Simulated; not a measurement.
Input (B3LYP-D3(BJ)/def2-TZVP) for the doublet CH3F⁻ anion. Near the neutral molecule's geometry the extra electron is not bound; it is held only by the basis, which has no diffuse functions, so the energy, geometry and dipole are specific to this basis:

Input:
```yaml
crystal:
  periodic: [false, false, false]
  atoms:
    - {symbol: C, position_ang: [-0.05299834, -0.00762561, -0.01230141]}
    - {symbol: F, position_ang: [1.26678438, -0.18171957, -0.13063525]}
    - {symbol: H, position_ang: [-0.30262064, -0.11950961, 1.03425979]}
    - {symbol: H, position_ang: [-0.32831632, 0.99496849, -0.27280810]}
    - {symbol: H, position_ang: [-0.55021952, -0.70729840, -0.65285776]}
basis:
  gaussian:
    orbitals: def2-TZVP
hamiltonian:
  xc: b3lyp
  dispersion: d3bj
total_charge: -1
magnetization: {spin_polarized: true, initial_magnetization: 1}
relax: {f_tol: 0.002, max_steps: 150}
```

Output:

```
WARN dft: RAYON_NUM_THREADS=1 ignored (pool sized by the plan → 1); use --threads N
Functional definition: B3LYP
integrals: 0.01 GiB planned
468 factors; their error is unknown
mean field: 0.20 GiB planned
mean field evaluation 1: about -3795.4249 eV, gradient 4.2e1 eV
mean field evaluation 2: about -3791.2062 eV, gradient 6.2e1 eV
mean field evaluation 4: about -3801.0463 eV, gradient 4.5e-1 eV
mean field evaluation 8: about -3801.0473 eV, gradient 2.1e-1 eV
mean field evaluation 16: about -3801.0474 eV, gradient 1.0e-4 eV
mean field -3801.04744043 eV, -139.6859169933 hartree, gradient 2.2e-5 eV, S^2 0.751054; 2 other end points of the search recorded, 0 dependent functions left out
the calculation of the forces begins
reference -3801.04763508 eV, -139.6859241466 hartree; 10, 9 occupied and 70, 71 virtual orbitals, 468 factors
relax step   1: F+E_penalty+E_count = -3801.10518057 eV  Δ(F+E_penalty+E_count) = +0.000e0 eV  max|allowed force component| = 2.915e0 eV/Å  Δτ_max = 0.0000 Å  (37 SCF iters, accepted)
these checks for a lower state are left out or cut short: starts, cluster_reference, orbital_swaps, neighbouring_geometries, increment
integrals: 0.01 GiB planned
468 factors; their error is unknown
mean field: 0.19 GiB planned
mean field -3801.24873844 eV, -139.6933145588 hartree, gradient 2.5e-5 eV, S^2 0.751115; 0 other end points of the search recorded, 0 dependent functions left out
the calculation of the forces begins
reference -3801.24893081 eV, -139.6933216283 hartree; 10, 9 occupied and 70, 71 virtual orbitals, 468 factors
relax step   2: F+E_penalty+E_count = -3801.30632375 eV  Δ(F+E_penalty+E_count) = -2.011e-1 eV  max|allowed force component| = 1.101e0 eV/Å  Δτ_max = 0.0489 Å  (33 SCF iters, accepted)
these checks for a lower state are left out or cut short: starts, cluster_reference, orbital_swaps, neighbouring_geometries, increment
integrals: 0.01 GiB planned
468 factors; their error is unknown
mean field: 0.19 GiB planned
mean field evaluation 32: about -3801.2863 eV, gradient 2.2e-1 eV
mean field -3801.28651674 eV, -139.6947028856 hartree, gradient 3.4e-5 eV, S^2 0.751163; 0 other end points of the search recorded, 0 dependent functions left out
the calculation of the forces begins
reference -3801.28670675 eV, -139.6947098684 hartree; 10, 9 occupied and 70, 71 virtual orbitals, 468 factors
relax step   3: F+E_penalty+E_count = -3801.34399887 eV  Δ(F+E_penalty+E_count) = -3.768e-2 eV  max|allowed force component| = 4.904e-2 eV/Å  Δτ_max = 0.0288 Å  (34 SCF iters, accepted)
these checks for a lower state are left out or cut short: starts, cluster_reference, orbital_swaps, neighbouring_geometries, increment
integrals: 0.01 GiB planned
468 factors; their error is unknown
mean field: 0.19 GiB planned
mean field -3801.28685327 eV, -139.6947152528 hartree, gradient 6.9e-6 eV, S^2 0.751182; 0 other end points of the search recorded, 0 dependent functions left out
the calculation of the forces begins
reference -3801.28704256 eV, -139.6947222091 hartree; 10, 9 occupied and 70, 71 virtual orbitals, 468 factors
relax step   4: F+E_penalty+E_count = -3801.34432984 eV  Δ(F+E_penalty+E_count) = -3.310e-4 eV  max|allowed force component| = 2.834e-2 eV/Å  Δτ_max = 0.0039 Å  (38 SCF iters, accepted)
these checks for a lower state are left out or cut short: starts, cluster_reference, orbital_swaps, neighbouring_geometries, increment
integrals: 0.01 GiB planned
468 factors; their error is unknown
mean field: 0.19 GiB planned
mean field -3801.28687041 eV, -139.6947158829 hartree, gradient 8.1e-6 eV, S^2 0.751187; 0 other end points of the search recorded, 0 dependent functions left out
the calculation of the forces begins
reference -3801.28705960 eV, -139.6947228356 hartree; 10, 9 occupied and 70, 71 virtual orbitals, 468 factors
relax step   5: F+E_penalty+E_count = -3801.34434859 eV  Δ(F+E_penalty+E_count) = -1.875e-5 eV  max|allowed force component| = 9.427e-3 eV/Å  Δτ_max = 0.0010 Å  (28 SCF iters, accepted)
these checks for a lower state are left out or cut short: starts, cluster_reference, orbital_swaps, neighbouring_geometries, increment
integrals: 0.01 GiB planned
468 factors; their error is unknown
mean field: 0.19 GiB planned
mean field -3801.28687223 eV, -139.6947159498 hartree, gradient 5.2e-5 eV, S^2 0.751186; 0 other end points of the search recorded, 0 dependent functions left out
the calculation of the forces begins
reference -3801.28706144 eV, -139.6947229030 hartree; 10, 9 occupied and 70, 71 virtual orbitals, 468 factors
relax step   6: F+E_penalty+E_count = -3801.34435025 eV  Δ(F+E_penalty+E_count) = -1.656e-6 eV  max|allowed force component| = 4.408e-4 eV/Å  Δτ_max = 0.0002 Å  (22 SCF iters, accepted)
integrals: 0.01 GiB planned
468 factors; their error is unknown
mean field: 0.19 GiB planned
mean field evaluation 64: about -3801.2869 eV, gradient 9.4e-3 eV
mean field -3801.28687223 eV, -139.6947159498 hartree, gradient 5.2e-5 eV, S^2 0.751186; 3 other end points of the search recorded, 0 dependent functions left out
the calculation of the forces begins
reference -3801.28706144 eV, -139.6947229030 hartree; 10, 9 occupied and 70, 71 virtual orbitals, 468 factors
Total energy: -3801.34453946 eV, -139.6968351812 hartree
Atom 0 at    -0.049778     0.002957    -0.000998 Å, force    -0.000441    -0.000120    -0.000013 eV/Å
Atom 1 at     1.340505    -0.174600    -0.145685 Å, force    -0.000294     0.000112     0.000059 eV/Å
Atom 2 at    -0.338232    -0.161339     1.076759 Å, force     0.000236     0.000056    -0.000257 eV/Å
Atom 3 at    -0.327721     1.051195    -0.310351 Å, force     0.000257    -0.000230     0.000068 eV/Å
Atom 4 at    -0.592145    -0.739398    -0.654068 Å, force     0.000242     0.000181     0.000143 eV/Å
Dipole moment:     0.609596    -0.077873    -0.063380 e Å
```
